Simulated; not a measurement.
Job for the program: R-PBE0/def2-TZVPPD on NH3 (SMILES N) with ghost functions, monomers drawn apart or pushed together. Files ending in .json are basis or fitting sets from the Basis Set Exchange.

Input:
```yaml
crystal:
  periodic: [false, false, false]
  atoms:
    - {symbol: N, position_ang: [0.12295515, -0.08712477, -0.16612172]}
    - {symbol: H, position_ang: [0.32890160, 0.70779345, -0.76037602]}
    - {symbol: H, position_ang: [0.72356996, -0.84903293, -0.45978954]}
    - {symbol: H, position_ang: [-0.83349680, -0.36547020, -0.35436487]}
basis:
  gaussian:
    orbitals: def2-TZVPPD.json
    ghost_atoms:
      - {symbol: C, position_ang: [-0.51190785, -0.23010007, 6.14070009]}
      - {symbol: C, position_ang: [0.28229760, 0.50328713, 5.37326992]}
      - {symbol: H, position_ang: [-1.20277826, -0.94943618, 5.71604557]}
      - {symbol: H, position_ang: [-0.50761281, -0.14554555, 7.22125348]}
      - {symbol: H, position_ang: [0.97057859, 1.22041473, 5.80717144]}
      - {symbol: H, position_ang: [0.27539952, 0.41501420, 4.29198093]}
hamiltonian:
  xc: {name: PBE0}
scf: {lower_state_search: off}
```

Output:

```
WARN dft: RAYON_NUM_THREADS=1 ignored (pool sized by the plan → 1); use --threads N
Functional definition: PBE0
these checks for a lower state are left out or cut short: stability, starts, cluster_reference, orbital_swaps, neighbouring_geometries, increment
integrals: 0.07 GiB planned
876 factors; their error is unknown
mean field: 0.83 GiB planned
mean field evaluation 1: about -1532.5469 eV, gradient 5.4e1 eV
mean field evaluation 2: about -1526.2532 eV, gradient 7.3e1 eV
mean field evaluation 4: about -1537.9134 eV, gradient 3.5e-1 eV
mean field evaluation 8: about -1537.9146 eV, gradient 8.4e-4 eV
mean field -1537.91461317 eV, -56.5173195979 hartree, gradient 3.7e-6 eV, S^2 0.000000; 0 other end points of the search recorded, 0 dependent functions left out
reference -1537.91463738 eV, -56.5173204877 hartree; 5, 5 occupied and 225, 225 virtual orbitals, 876 factors
Total energy: -1537.91463738 eV, -56.5173204877 hartree
Checks for a lower state left out: stability, starts, cluster_reference, orbital_swaps, neighbouring_geometries, increment
```

Self-consistency was reached.

Cost: about 2.1 core-seconds (a rough figure).
